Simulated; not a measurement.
Species: CF$_{2}$, net charge 0, singlet state. 
Geometry from a B3LYP-D3(BJ)/def2-TZVP optimisation:
```
C
F 1 1.3036
F 1 1.3036 2 104.75
```

Quantity: atomisation energy (electronic, to ground-state atoms), in kcal/mol. Cores are frozen in the correlated levels unless marked. Open shells are spin-unrestricted. Spin-orbit coupling is left out. No relativistic terms. The coupled-cluster limit lacks core correlation, which all-electron functionals hold. CBS marks a two-point X^-3 extrapolation of the correlation energy; Hartree-Fock from the larger set.

```
level                                        program  atomisation energy (kcal/mol)
------------------------------------  --------------  -----------------------------
HF/aug-cc-pVDZ                               unnamed                          150.6
BLYP-D4/def2-TZVPD                   unnamed + dftd4                          264.8
r2SCAN/def2-TZVPD                            unnamed                          258.9
PBE0-D3(BJ)/def2-TZVPD               unnamed + dftd3                          258.2
PBE0/def2-TZVPD                              unnamed                          257.8
CAM-B3LYP-D3(BJ)/def2-TZVPD          unnamed + dftd3                          259.3
LC-wPBE/def2-TZVPD                           unnamed                          260.6
CCSD/STO-3G                                  unnamed                          198.0
CCSD/6-31G                                   unnamed                          182.1
CCSD(T)/CBS(aug-cc-pVTZ,aug-cc-pVQZ)         unnamed                          258.7
```

The Hartree-Fock reference is unstable (checked in the largest basis), which strains HF and MP2.
